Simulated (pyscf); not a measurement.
PySCF, gas phase, ωB97X-D3(BJ)/def2-SVP geometries. Correlated levels are frozen-core, on RHF or UHF. ΔMP2 is the change of the MP2 total energy from the triple- to the quadruple-zeta basis.

Q: How much does it cost (ΔH, 298 K, CCSD(T)/def2-TZVPP + ΔMP2(QZVPP)) to split C⁻≡N⁺–CH=CH₂ at its C–N bond into •C≡N + •HC=CH₂?

A: C–N to •C≡N + •HC=CH₂: 111.0 kcal/mol. The radicals are drawn with the spin at the cut bond; how far it spreads was not checked. C⁻≡N⁺–CH=CH₂ lies 19.7 kcal/mol over its isomer H₂C=CH–C≡N, and others may lie lower still (electronic energy, ωB97M-D3(BJ)). Other isomers of •HC=CH₂ were not searched in full and may lie lower. The CCSD(T) − MP2 part came from the unnamed code, without density fitting, on the same reference. An open-shell T1 diagnostic exceeds 0.045. A UHF reference is spin-contaminated (<S²> up to 1.14), which harms MP2 most.
